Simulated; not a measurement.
Reading a saddle point

A first-order saddle point of SiNH4Cl, closed shell, PBE0-D4/def2-TZVP, with one imaginary mode of 1058i cm⁻¹:

```json
{"atom": "Si1", "x (Å)": "-0.4335", "y (Å)": "-0.2242", "z (Å)": "0.0378"}
{"atom": "H2", "x (Å)": "0.4610", "y (Å)": "0.6108", "z (Å)": "1.2889"}
{"atom": "N3", "x (Å)": "0.7279", "y (Å)": "0.2170", "z (Å)": "-0.9808"}
{"atom": "H4", "x (Å)": "0.8461", "y (Å)": "0.7931", "z (Å)": "0.4959"}
{"atom": "H5", "x (Å)": "-1.7483", "y (Å)": "0.4151", "z (Å)": "0.2809"}
{"atom": "Cl6", "x (Å)": "-0.6329", "y (Å)": "-2.0842", "z (Å)": "0.8604"}
{"atom": "H7", "x (Å)": "0.7797", "y (Å)": "0.2725", "z (Å)": "-1.9832"}
```

Basis: def2-TZVPP and def2-QZVPP; cores frozen in the correlated methods. Extrapolation: Hartree–Fock as exp(−7.88 √X), correlation as X^−2.97.

(1) Which contacts change along the imaginary mode, and what lies on either side? (A judgement: the text doesn't fix the answer.)

(2) Which side is lower, and how far does the saddle lie above each? (To be estimated.)

No T1 diagnostic of these runs exceeds 0.017.

Results:

(1) By the calculation: The step is SiNH₄Cl ([NH2][SiH2][Cl]) → SiNH₂Cl ([NH][SiH][Cl]) + H₂, with the molecules in contact on both sides. Shortening one way: H2–H4; lengthening the same way: Si1–H2, N3–H4.
| pair | one side (Å) | saddle (Å) | other side (Å) |
| --- | --- | --- | --- |
| H2–H4 | 2.86 | 0.90 | 0.75 |
| Si1–H2 | 1.48 | 1.75 | 3.21 |
| N3–H4 | 1.01 | 1.59 | 3.46 |

(2) Computed: The side with Si1–H2, N3–H4 short is lower by 2.602 eV; the saddle lies 3.533 eV above it and 0.932 eV above the other (CCSD(T) at an estimated basis limit (MP2 extrapolated from triple and quadruple zeta, plus CCSD(T) − MP2 in triple zeta); electronic energies).

Labels in which every atom is bracketed show which atoms are joined, not bond orders.

For scale, one of the runs: CCSD(T)/def2-TZVPP, 171 basis functions, launched by `dft run in.yaml --threads 2 --pin off --events-out ev --progress --plain --max-ram 4352MiB`. The run took 20 s on 2 CPU threads of an Arm Neoverse V2 (shared host), with 1.4 GiB of host memory at its peak.
